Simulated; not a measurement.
The input, for the program:

```yaml
crystal:
  periodic: [false, false, false]
  atoms:
    - {symbol: B, position_ang: [0.000000, -0.045811, 1.346906]}
    - {symbol: Al, position_ang: [0.000000, -0.045811, -0.711371]}
    - {symbol: H, position_ang: [0.000000, 2.841091, 2.732041]}
    - {symbol: H, position_ang: [0.000000, -1.123423, 1.863944]}
basis:
  gaussian: {orbitals: def2-TZVP}
magnetization: {spin_polarized: false, initial_magnetization: 2}
correlation: {active_space: {ras: {orbitals: [3, 2, 69], electrons: 8, max_holes: 2, max_particles: 2}, fixed_orbitals: true}}
output: {forces: true}
```

```sh
$ dft run in.yaml --threads 1 --pin off --events-out ev --progress --plain --max-ram 2393MiB
```

Log:

```
522 factors; integrals over basis functions are off by at most 1.0e-3 eV
mean field evaluation 1: about -7277.0948 eV, gradient 1.2e1 eV
mean field evaluation 2: about -7277.0983 eV, gradient 1.2e1 eV
mean field evaluation 4: about -7279.8860 eV, gradient 4.0e0 eV
mean field evaluation 8: about -7280.3132 eV, gradient 5.0e-1 eV
mean field evaluation 16: about -7280.3233 eV, gradient 2.8e-6 eV
mean field evaluation 32: about -7280.4489 eV, gradient 8.9e-4 eV
mean field evaluation 64: about -7276.7302 eV, gradient 1.4e1 eV
mean field evaluation 96: about -7280.4483 eV, gradient 8.1e-2 eV
mean field evaluation 128: about -7280.3261 eV, gradient 3.3e0 eV
mean field evaluation 160: about -7280.3233 eV, gradient 5.5e-5 eV
mean field -7280.44890582 eV, -267.5515624234 hartree, gradient 9.5e-7 eV, S^2 2.000000; 9 other end points of the search recorded, 0 dependent functions left out
reference -7280.44890582 eV, -267.5515624234 hartree; 11, 9 occupied and 69, 71 virtual orbitals, 522 factors
Error: with the densities for the forces the run needs 2.38 GiB of the host's memory, and 2.33 GiB are given
refused for memory
```

The run gave no result to rely on (out of memory).

Ran on 1 thread of Arm Neoverse V1, shared host: 2.9 s wall, 0.16 GiB peak host memory.
